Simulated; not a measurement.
Molecule: thioethanol, C2H6S, charge 0, multiplicity 1. SMILES: CCS
Geometry: optimised at B3LYP-D3(BJ)/def2-TZVP.

Wanted: vertical triplet-singlet gap, E(triplet) - E(singlet), in eV. Terms: open shells spin-unrestricted; no dispersion term unless named; each state is the SCF solution reached for its charge and spin; spin-orbit terms left out; non-relativistic; six Cartesian d functions in 6-31G* and its kin unless marked 5d. Ab initio and DFT rows: single points at B3LYP-D3(BJ) geometries. Levels can end on unlike triplets.

```csv
species,coefficient,"E at B3LYP/6-31G*, Eh","E at wB97X-V/def2-TZVPD, Eh"
"charge 0, triplet",+1,-477.81766,-477.78193
"charge 0, singlet",-1,-478.01270,-477.97256
```

 1 Eh = 27.2114 eV.

**Question.** Work the quantity out at each level.

**Answer.** 
- B3LYP/6-31G*: the sum of coefficient times E is 0.19504 Eh, or 5.307 eV. Result: 5.31 eV.
- wB97X-V/def2-TZVPD: the sum of coefficient times E is 0.19063 Eh, or 5.187 eV. Result: 5.19 eV.
